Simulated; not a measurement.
The input, for the program:

```yaml
crystal:
  periodic: [false, false, false]
  atoms:
    - {symbol: Al, position_ang: [0.008799, -0.080504, -0.000522]}
    - {symbol: H, position_ang: [-0.156076, 1.093710, -1.221809]}
    - {symbol: H, position_ang: [-0.079455, 1.061287, 1.235772]}
basis:
  gaussian: {orbitals: pcseg-2}
total_charge: -1
magnetization: {spin_polarized: false}
correlation: {method: ccsdtqp, electrons: outside_noble_gas}
```

```sh
$ dft run in.yaml --threads 1 --pin off --events-out ev --progress --plain --max-ram 2393MiB
```

Question: One thing in this input was set wrong on purpose, beside settings that are merely unusual. What is the gravest fault, and what does the program do?

Answer: A method name that the input doesn't accept. How the run ends: refused.
```
Error: YAML parse error: error: line 11 column 23: unknown variant `ccsdtqp`, expected one of mp2, rpa, ccsd, ccsd_t, bccd, bccd_t, ccsdt, ccsdt_q, ccsdt_q_b, ccsdtq, fci, sc_nevpt2, fic_nevpt4_sd, fic_mrcisd_q, fic_mrcisd_q_relaxed
  --> <input>:11:23
   |
 9 | total_charge: -1
10 | magnetization: {spin_polarized: false}
11 | correlation: {method: ccsdtqp, electrons: outside_noble_gas}
   |                       ^ unknown variant `ccsdtqp`, expected one of mp2, rpa, ccsd, ccsd_t, bccd, bccd_t, ccsdt, ccsdt_q, ccsdt_q_b, ccsdtq, fci, sc_nevpt2, fic_nevpt4_sd, fic_mrcisd_q, fic_mrcisd_q_relaxed
```

Run time: the CCSD(T)/pcseg-2 run behind this (3 atoms in its input) lasted 0.03 s of wall time on one thread of Intel Xeon 6975P-C. The host was shared with other jobs. The program was a development build.
